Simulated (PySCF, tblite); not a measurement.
# C₃H₈O: changes of charge, part 2 of 2

tblite 0.8.0 and PySCF 2.14.0. Atoms count from 0. The steps go on from the part before.

### 11 Harmonic vibrations (C3H8O+ (doublet), CC[O+]C): PBE0-D3(BJ)/def2-SVP

What the job is given:

```
{"job": {"xc": "PBE0", "basis": "def2-SVP", "d3": "d3bj", "grid": 2, "kind": "hessian"}, "charge": 1, "multiplicity": 2}
C      1.605519     0.636952     0.369635
C      0.516816    -0.346301     0.031697
O     -0.748737     0.236403     0.083516
C     -1.804884    -0.231384    -0.691967
H      2.553826     0.088507     0.450883
H      1.413038     1.148474     1.322724
H      1.697959     1.384955    -0.432236
H      0.452211    -1.121053     0.848413
H      0.636572    -0.916873    -0.908101
H     -2.675851    -0.335970    -0.017140
H     -2.075959     0.606149    -1.374110
H     -1.557434    -1.142963    -1.252152
```

Standard output:

```text
coarse grid: 9304 points
cycle   1  E = -193.5644650428  dE =  5.479e-01  |g| = 2.294e-01  |ddm| = 2.236e+00
cycle   2  E = -193.5679226949  dE = -3.458e-03  |g| = 2.515e-01  |ddm| = 4.476e-01
cycle   3  E = -193.5936244774  dE = -2.570e-02  |g| = 5.009e-02  |ddm| = 2.047e-01
cycle   4  E = -193.5945367624  dE = -9.123e-04  |g| = 3.914e-02  |ddm| = 6.214e-02
cycle   5  E = -193.5951813159  dE = -6.446e-04  |g| = 8.264e-03  |ddm| = 3.032e-02
cycle   6  E = -193.5952479841  dE = -6.667e-05  |g| = 3.012e-03  |ddm| = 1.509e-02
cycle   7  E = -193.5952553632  dE = -7.379e-06  |g| = 1.033e-03  |ddm| = 5.188e-03
final grid: 87808 points
cycle   8  E = -193.6288167361  dE = -1.167e-05  |g| = 7.126e-03  |ddm| = 1.247e-02
cycle   9  E = -193.6287826776  dE =  3.406e-05  |g| = 1.194e-02  |ddm| = 1.219e-02
cycle  10  E = -193.6288379548  dE = -5.528e-05  |g| = 8.258e-04  |ddm| = 7.669e-03
cycle  11  E = -193.6288383416  dE = -3.868e-07  |g| = 2.146e-04  |ddm| = 8.441e-04
cycle  12  E = -193.6288383885  dE = -4.682e-08  |g| = 7.844e-05  |ddm| = 3.895e-04
cycle  13  E = -193.6288383975  dE = -9.011e-09  |g| = 3.148e-05  |ddm| = 1.995e-04
cycle  14  E = -193.6288383993  dE = -1.791e-09  |g| = 1.358e-05  |ddm| = 8.598e-05
cycle  15  E = -193.6288383998  dE = -5.327e-10  |g| = 6.955e-06  |ddm| = 5.042e-05
cycle  16  E = -193.6288384000  dE = -1.781e-10  |g| = 1.779e-06  |ddm| = 4.061e-05
cycle  17  E = -193.6288384000  dE = -5.571e-12  |g| = 3.791e-07  |ddm| = 8.323e-06
converged SCF energy = -193.6288384000

mode    cm-1
  1      59.8
  2     125.8
  3     214.1
  4     308.8
  5     459.7
  6     704.1
  7     841.5
  8     936.6
  9     982.4
 10    1024.8
 11    1074.1
 12    1106.0
 13    1156.8
 14    1182.7
 15    1294.7
 16    1342.3
 17    1352.3
 18    1360.1
 19    1393.2
 20    1436.2
 21    1448.6
 22    1459.5
 23    2817.4
 24    2967.2
 25    3064.6
 26    3072.9
 27    3077.7
 28    3183.5
 29    3199.2
 30    3201.3
ZPE 274.232  H(298)-E 292.437  G(298)-E 198.352 kJ/mol  S 315.56 J/(mol K)
```

Run time: 4.3 min. Hardware: 1 thread of Arm Neoverse V1, shared host; peak memory 1.6 GiB.

Zero-point energy 274.23 kJ/mol (xTB gave 263.65).

### 12 Single point (C3H8O): wB97X-D3(BJ)/ma-def2-TZVP

Geometry: PBE0-D3(BJ)/def2-SVP, that of another charge or spin state.

Settings changed since step 11:

```diff
@@ -1,2 +1,2 @@
-{"job": {"xc": "PBE0", "basis": "def2-SVP", "d3": "d3bj", "grid": 2, "kind": "hessian"}, "charge": 1, "multiplicity": 2}
+{"job": {"kind": "sp", "xc": "wB97X", "basis": "ma-def2-TZVP", "d3": "d3bj", "grid": 2}, "charge": 0, "multiplicity": 1}
 C      1.605519     0.636952     0.369635
```

Standard output:

```text
coarse grid: 9304 points
cycle   1  E = -194.4352606834  dE =  4.007e-01  |g| = 5.725e-01  |ddm| = 2.178e+00
cycle   2  E = -194.4332088766  dE =  2.052e-03  |g| = 6.239e-01  |ddm| = 7.370e-01
cycle   3  E = -194.4961839215  dE = -6.298e-02  |g| = 3.737e-02  |ddm| = 3.585e-01
cycle   4  E = -194.4964749944  dE = -2.911e-04  |g| = 1.449e-02  |ddm| = 3.842e-02
cycle   5  E = -194.4965241982  dE = -4.920e-05  |g| = 3.466e-03  |ddm| = 1.502e-02
cycle   6  E = -194.4965273946  dE = -3.196e-06  |g| = 4.803e-04  |ddm| = 4.236e-03
final grid: 87808 points
cycle   7  E = -194.4890197544  dE = -3.978e-05  |g| = 5.248e-03  |ddm| = 3.089e-02
cycle   8  E = -194.4890198028  dE = -4.842e-08  |g| = 5.345e-03  |ddm| = 4.922e-03
cycle   9  E = -194.4890242464  dE = -4.444e-06  |g| = 3.978e-04  |ddm| = 2.513e-03
cycle  10  E = -194.4890242746  dE = -2.819e-08  |g| = 1.622e-04  |ddm| = 4.203e-04
cycle  11  E = -194.4890242811  dE = -6.475e-09  |g| = 1.758e-05  |ddm| = 1.469e-04
converged SCF energy = -194.4890242811
```

Run time: 7.3 s. Hardware: 1 thread of Arm Neoverse V1, shared host.

### 13 Single point (C3H8O+ (doublet), CC[O+]C): wB97X-D3(BJ)/ma-def2-TZVP

Geometry: PBE0-D3(BJ)/def2-SVP.

Settings changed since step 12:

```diff
@@ -1,2 +1,2 @@
-{"job": {"kind": "sp", "xc": "wB97X", "basis": "ma-def2-TZVP", "d3": "d3bj", "grid": 2}, "charge": 0, "multiplicity": 1}
+{"job": {"kind": "sp", "xc": "wB97X", "basis": "ma-def2-TZVP", "d3": "d3bj", "grid": 2}, "charge": 1, "multiplicity": 2}
 C      1.605519     0.636952     0.369635
```

Standard output:

```text
final grid: 87808 points
cycle   1  E = -194.0727914682  dE = -3.486e-04  |g| = 4.600e-01  |ddm| = 4.940e-01
cycle   2  E = -194.0457642818  dE =  2.703e-02  |g| = 5.369e-01  |ddm| = 4.269e-01
cycle   3  E = -194.1450645231  dE = -9.930e-02  |g| = 2.496e-02  |ddm| = 2.493e-01
cycle   4  E = -194.1455556064  dE = -4.911e-04  |g| = 1.395e-02  |ddm| = 2.521e-02
cycle   5  E = -194.1457580755  dE = -2.025e-04  |g| = 6.036e-03  |ddm| = 1.493e-02
cycle   6  E = -194.1458329461  dE = -7.487e-05  |g| = 2.477e-03  |ddm| = 1.172e-02
cycle   7  E = -194.1458442430  dE = -1.130e-05  |g| = 6.760e-04  |ddm| = 4.659e-03
cycle   8  E = -194.1458457345  dE = -1.491e-06  |g| = 3.343e-04  |ddm| = 1.741e-03
cycle   9  E = -194.1458460391  dE = -3.047e-07  |g| = 1.428e-04  |ddm| = 7.546e-04
cycle  10  E = -194.1458461330  dE = -9.384e-08  |g| = 6.644e-05  |ddm| = 4.965e-04
cycle  11  E = -194.1458461481  dE = -1.512e-08  |g| = 3.246e-05  |ddm| = 1.814e-04
cycle  12  E = -194.1458461520  dE = -3.919e-09  |g| = 1.977e-05  |ddm| = 8.287e-05
converged SCF energy = -194.1458461520
```

Wall time 21 s (1 thread of Arm Neoverse V1, shared host); peak memory 0.74 GiB.

### 14 Single point (C3H8O): wB97X-D3(BJ)/ma-def2-TZVP in dimethylsulfoxide

Geometry: PBE0-D3(BJ)/def2-SVP.

What the job is given:

```
{"job": {"kind": "sp", "xc": "wB97X", "basis": "ma-def2-TZVP", "d3": "d3bj", "grid": 2, "solvent": "dimethylsulfoxide"}, "charge": 0, "multiplicity": 1}
C      1.299651     0.617949     0.165967
C      0.510168    -0.676681     0.250065
O     -0.857811    -0.496301     0.492932
C     -1.587723    -0.028488    -0.596668
H      2.374980     0.404391     0.067778
H      1.148048     1.218011     1.076033
H      1.005257     1.230252    -0.700039
H      0.885676    -1.285155     1.088023
H      0.659872    -1.273979    -0.674262
H     -2.648882    -0.018821    -0.309539
H     -1.308101     0.999110    -0.899770
H     -1.473226    -0.684963    -1.483448
```

Standard output:

```text
final grid: 87808 points
cycle   1  E = -194.5052322877  dE = -5.183e-04  |g| = 1.591e-02  |ddm| = 1.162e-01
cycle   2  E = -194.5052718443  dE = -3.956e-05  |g| = 1.560e-02  |ddm| = 4.010e-02
cycle   3  E = -194.5053116395  dE = -3.980e-05  |g| = 2.088e-03  |ddm| = 9.351e-03
cycle   4  E = -194.5053146410  dE = -3.001e-06  |g| = 7.470e-04  |ddm| = 1.031e-02
cycle   5  E = -194.5053149261  dE = -2.851e-07  |g| = 2.113e-04  |ddm| = 3.148e-03
cycle   6  E = -194.5053149428  dE = -1.675e-08  |g| = 4.131e-05  |ddm| = 4.659e-04
cycle   7  E = -194.5053149442  dE = -1.393e-09  |g| = 7.149e-06  |ddm| = 2.331e-04
converged SCF energy = -194.5053149442
```

It took 7.1 s on 1 thread of Arm Neoverse V1, shared host; peak memory 0.74 GiB.

### 15 Single point (C₃H₈O+ (doublet), CC[O+]C): wB97X-D3(BJ)/ma-def2-TZVP in dimethylsulfoxide

Geometry: PBE0-D3(BJ)/def2-SVP.

What the job is given:

```
{"job": {"kind": "sp", "xc": "wB97X", "basis": "ma-def2-TZVP", "d3": "d3bj", "grid": 2, "solvent": "dimethylsulfoxide"}, "charge": 1, "multiplicity": 2}
C      1.605519     0.636952     0.369635
C      0.516816    -0.346301     0.031697
O     -0.748737     0.236403     0.083516
C     -1.804884    -0.231384    -0.691967
H      2.553826     0.088507     0.450883
H      1.413038     1.148474     1.322724
H      1.697959     1.384955    -0.432236
H      0.452211    -1.121053     0.848413
H      0.636572    -0.916873    -0.908101
H     -2.675851    -0.335970    -0.017140
H     -2.075959     0.606149    -1.374110
H     -1.557434    -1.142963    -1.252152
```

Standard output:

```text
final grid: 87808 points
cycle   1  E = -194.2420948310  dE = -9.036e-04  |g| = 9.199e-03  |ddm| = 1.071e-01
cycle   2  E = -194.2421791599  dE = -8.433e-05  |g| = 4.634e-03  |ddm| = 2.861e-02
cycle   3  E = -194.2421948794  dE = -1.572e-05  |g| = 1.937e-03  |ddm| = 6.694e-03
cycle   4  E = -194.2422006878  dE = -5.808e-06  |g| = 9.490e-04  |ddm| = 5.173e-03
cycle   5  E = -194.2422019987  dE = -1.311e-06  |g| = 5.015e-04  |ddm| = 1.323e-03
cycle   6  E = -194.2422027970  dE = -7.982e-07  |g| = 2.584e-04  |ddm| = 1.060e-03
cycle   7  E = -194.2422031975  dE = -4.005e-07  |g| = 1.261e-04  |ddm| = 1.039e-03
cycle   8  E = -194.2422032651  dE = -6.764e-08  |g| = 7.317e-05  |ddm| = 3.907e-04
cycle   9  E = -194.2422032950  dE = -2.991e-08  |g| = 4.385e-05  |ddm| = 2.590e-04
cycle  10  E = -194.2422033104  dE = -1.533e-08  |g| = 2.181e-05  |ddm| = 2.321e-04
cycle  11  E = -194.2422033133  dE = -2.937e-09  |g| = 1.047e-05  |ddm| = 1.069e-04
converged SCF energy = -194.2422033133
```

Wall time 15 s (1 thread of Arm Neoverse V1, shared host); peak memory 0.74 GiB.

### 16 Changes of charge: wB97X-D3(BJ)/ma-def2-TZVP

This step combines the energies above: geometries from PBE0-D3(BJ)/def2-SVP, zero-point and thermal terms from PBE0-D3(BJ)/def2-SVP.

What the job is given:

```
{"job": {"kind": "rx", "dirs": [1], "geom": {"xc": "PBE0", "basis": "def2-SVP", "d3": "d3bj", "grid": 1}, "hess": 1, "level": {"xc": "wB97X", "basis": "ma-def2-TZVP", "d3": "d3bj", "solvents": ["dimethylsulfoxide"]}}, "charge": 0, "multiplicity": 1}
C      1.299651     0.617949     0.165967
C      0.510168    -0.676681     0.250065
O     -0.857811    -0.496301     0.492932
C     -1.587723    -0.028488    -0.596668
H      2.374980     0.404391     0.067778
H      1.148048     1.218011     1.076033
H      1.005257     1.230252    -0.700039
H      0.885676    -1.285155     1.088023
H      0.659872    -1.273979    -0.674262
H     -2.648882    -0.018821    -0.309539
H     -1.308101     0.999110    -0.899770
H     -1.473226    -0.684963    -1.483448
```

Output (the driver's rows laid out field by field):

```text
ionisation and electron attachment, wB97X-D3(BJ)/ma-def2-TZVP // PBE0-D3(BJ)/def2-SVP

row 1
  change                  oxidation
  charge                  1
  multiplicity            2
  vertical_ev             9.8664
  vertical_s2             0.755
  formula                 C3H8O
  smiles                  CC[O+]C
  kept                    yes
  pieces                  1
  point_group             C1
  adiabatic_electronic_ev 9.6564
  adiabatic_ev            9.545
  free_energy_ev          9.5148
  s2                      0.755
  bonds_moved             1 7 1.102 1.128; 0 1 1.519 1.505; 3 11 1.109 1.098; 3 9 1.099 1.107
  spin_on                 2 O 0.706; 7 H 0.105
  charge_moved            2 O 0.416; 10 H 0.129; 7 H 0.097; 9 H 0.084
  vertical_back_ev        9.3384
  relaxation_parent_ev    0.3181
  relaxation_ion_ev       0.21
  reorganisation_ev       0.5281
  solution                solvent dimethylsulfoxide, absolute_potential_v 7.018, solvation_parent_kj -12.08, solvation_ion_kj -252.99
```

Wall time 8.4 min (1 thread of Arm Neoverse V1, shared host); peak memory 0.74 GiB.

Energy taken up on oxidation, or given off on reduction (eV; adiabatic with zero-point energy):

```csv
change,product,vertical,adiabatic,free energy,reorganisation,⟨S²⟩
oxidation (multiplicity 2),CC[O+]C,9.87,9.54,9.51,0.53,0.76
```

On oxidation to multiplicity 2 charge changes most on O2 (+0.42 e), H10 (+0.13 e), H7 (+0.10 e); the spin sits on O2 (0.71), H7 (0.10); the bond C1–H7 goes from 1.102 to 1.128 Å; the absolute potential is 7.02 V in dimethylsulfoxide.

### 17 What came out

This closing draws on all 2 parts.

| quantity | value |
| --- | --- |
| strongest single infrared mode (GFN2-xTB) | 2853 cm⁻¹, 73 km/mol |
| zero-point energy (GFN2-xTB) | 66.3 kcal/mol |
| point group | C1 |
| rotational constants (main isotopes) | 16.22, 5.19, 4.53 GHz |
| surface potential, least and greatest | -1.48 V and 0.72 V |
| ionisation energy (wB97X-D3(BJ)/ma-def2-TZVP) | vertical 9.87 eV, adiabatic 9.54 eV |

In words: No mode is imaginary among the 30: a minimum at this level. The strongest single mode, at 2853 cm⁻¹, moves mainly H8. Unscaled tight-binding wavenumbers are off by several per cent, some by more. Its intensities can rank the bands wrongly. Over 7 steps the energy fell by 0.029 eV; of the close pairs, C0–H4 changed most, 1.087 to 1.101 Å (PBE0/def2-SVP). At wB97X-D3(BJ)/ma-def2-TZVP, relaxation with the zero-point term after oxidation moves the energy taken up from 9.87 eV (vertical) to 9.54 eV (adiabatic, with zero-point energy).
